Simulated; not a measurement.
The input (input.yaml):

```yaml
crystal:
  periodic: [false, false, false]
  atoms:
    - { symbol: Al, position_ang: [-0.2766, -1.1036, 0.1619] }
    - { symbol: "N", position_ang: [-0.2834, 1.1122, -0.1443] }
    - { symbol: H, position_ang: [-0.6632, -1.9986, -1.0233] }
    - { symbol: H, position_ang: [-0.5833, -1.5459, 1.5989] }
    - { symbol: H, position_ang: [0.9298, 0.5494, -0.1326] }
    - { symbol: F, position_ang: [1.696, -0.3829, -0.0485] }
    - { symbol: H, position_ang: [-0.4522, 1.5869, -1.0215] }
    - { symbol: H, position_ang: [-0.3672, 1.7824, 0.6094] }
basis:
  gaussian: { orbitals: def2-SVP }
hamiltonian:
  xc: pbe
  dispersion: d4
relax:
  f_tol: 0.15
  max_steps: 25
  restrain:
    - { distance: [0, 5], at: 1.78, k: 30.0 }
    - { distance: [4, 1], at: 1.02, k: 30.0 }
    - { distance: [0, 1], at: 3.22, k: 30.0 }
    - { distance: [4, 5], at: 2.18, k: 30.0 }
```

Launched with:

```bash
$ dft run input.yaml --threads 1 --pin off --max-ram 2048MiB --backend cpu --events-out ev --progress --plain --runs-dir out
```

Hardware: 1 thread of AMD EPYC 7R13 Processor (Zen 3), on a shared host.

Roughly how long does this run take, and how much memory?

14 s, with a peak of 0.15 GiB, for 8 ionic steps.
